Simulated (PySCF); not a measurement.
# Telling isomers of C5H4O2 apart by NMR

PySCF calculation with NMR shieldings at PBE0/pcSseg-1/GIAO, GFN2-xTB structure and J couplings at B3LYP/pcJ-1 (spin–dipole term left out of most H,H and C,H couplings); fast rotation and ring inversion assumed for equivalent nuclei, one computed conformer, relativity neglected, in vacuum.

Shifts are taken against calculated references (same method and geometry level): ¹H (31.72 ppm) and ¹³C (186.93 ppm) vs TMS. Multiplet labels drop J under 1 Hz and among equivalent protons, and merge close values. Unscaled 3J(H,H) run several per cent high. Where no couplings were computed, multiplicities follow the n + 1 count of equivalent neighbours, and m marks all less simple cases (inequivalent or close neighbours, rings, F or P nearby). Acid and N–H amide carbonyl carbons lie up to 10 ppm further downfield in solution (hydrogen bonding). Shifts are as computed. Against solution values, carbons near 30 ppm lie about +3 ppm off and those near 130 ppm about +5 ppm. Of 1211 compounds with measured shifts, 218 miss one by over three times the rms of a fit or turn the order of signals round; such compounds aren't used in these exercises. OH and NH positions are gas-phase values without hydrogen bonding to other molecules.

(1) Tabulate the signals of `O=c1cccco1`, `C=CC#CC(=O)O`, `O=c1ccocc1` and their relative energies.

(2) What is the quickest way to tell O=c1cccco1 from O=c1ccocc1?

(3) What is the quickest way to tell C=CC#CC(=O)O from O=c1ccocc1?

(4) What is the quickest way to tell O=c1cccco1 from C=CC#CC(=O)O?

Answers

(1) 
```tsv
SMILES	carbon types	δC	δH	E rel. (kcal/mol)
O=c1cccco1	1×C 4×CH	163.4, 161.7, 148.7, 123.9, 110.2	7.73 (dt, 1H), 7.40 (ddd, 1H), 6.42 (dd, 1H), 6.11 (dd, 1H)	0.0
C=CC#CC(=O)O	3×C 1×CH 1×CH2	158.5, 146.4, 123.3, 92.5, 90.1	6.54 (m, 1H), 6.33 (m, 1H), 6.30 (br s, 1H), 6.28 (m, 1H)	39.3
O=c1ccocc1	1×C 4×CH	176.8, 159.8, 127.7	7.74 (d, 2H), 6.43 (d, 2H)	9.3
```

Energies are electronic energies at PBE0/pcSseg-1 on these geometries, without zero-point or thermal terms, each for the one conformer computed, which needn't be the lowest.

(2) Count the carbon signals: 5 against 3. The first has a unsaturated ring CH at 110.2 ppm, the second a ring carbonyl carbon (C) at 176.8 ppm. Their most deshielded carbons lie at 163.4 and 176.8 ppm.

(3) Count the carbon signals: 5 against 3. The first has a terminal =CH2 carbon at 146.4 ppm, the second a unsaturated ring CH at 159.8 ppm. Their most deshielded carbons lie at 158.5 and 176.8 ppm. In the proton spectra the most deshielded non-exchanging signals are 6.54 (m, 1H) and 7.74 (d, J = 7.2 Hz, 2H).

(4) Both give the same number of carbon signals, but DEPT or the intensities differ. The first has a unsaturated ring CH at 161.7 ppm, the second a terminal =CH2 carbon at 146.4 ppm. Their most deshielded carbons lie at 163.4 and 158.5 ppm. In the proton spectra the most deshielded non-exchanging signals are 7.73 (dt, J = 6.2, 1.6 Hz, 1H) and 6.54 (m, 1H).

Wall time of the runs with 11 atoms in the input: PBE0/pcSseg-1 NMR shielding (3 runs), 9.2 to 22 s each; B3LYP/pcJ-1 indirect spin-spin coupling (2 runs), 19 to 46 s each. They ran on one thread of Intel Xeon at 2.7 GHz (where recorded). This isn't a like-for-like benchmark. Some hosts were shared with other jobs.
